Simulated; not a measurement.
Computed with an electronic-structure code on PBE0-D4/def2-TZVP structures; ΔE is electronic, products minus reactants. CCSD(T)/CBS is the MP2 limit (def2-TZVPP, def2-QZVPP) plus CCSD(T) − MP2 in def2-TZVPP, frozen cores. Functionals use def2-TZVPP. One conformer a species, not always the lowest.

Reaction (isomerisation): `C=C(F)C(=N)O` → `N#CCOCF`

```json
{"species": "`C=C(F)C(=N)O`", "PBE0 energy (Eh)": "-346.28034"}
{"species": "`N#CCOCF`", "PBE0 energy (Eh)": "-346.26745"}
```

Q: Work out ΔE.

A: ΔE = (-346.26745) − (-346.28034) = 0.01289 Eh = +8.1 kcal/mol. CCSD(T)/CBS gives +3.8 kcal/mol.

Largest T1 diagnostic among the species: 0.014.

The D4 term adds +1.0 kcal/mol with B3LYP and +0.5 kcal/mol with PBE0; it sums over pairs of atoms, weighted by their polarisabilities, and B3LYP, whose exchange is more repulsive, gets the larger term. From PBE to PBE0 (25 % exact exchange), in def2-TZVPP and without D4, ΔE moves by −1.5 kcal/mol. In def2-TZVPP, CCSD(T) changes the Hartree–Fock value by +4.8 kcal/mol (the triples alone add +1.4 kcal/mol) and MP2 changes it by +3.5 kcal/mol.

B3LYP here is the variant with VWN-RPA as its local correlation; programs differ in this.

Wall times of runs on species here (10 atoms): PBE0-D4/def2-TZVPP single point (2 runs), 2 to 2.1 s each; MP2/def2-QZVPP single point (2 runs), 17 to 20 s each; PBE0-D4/def2-TZVP relaxation (2 runs), 20 to 61 s each; CCSD(T)/def2-TZVPP single point (2 runs), 2.5 min each. They ran on 4 threads of Arm Neoverse V2. The hosts were shared with other jobs. The program was a development build.
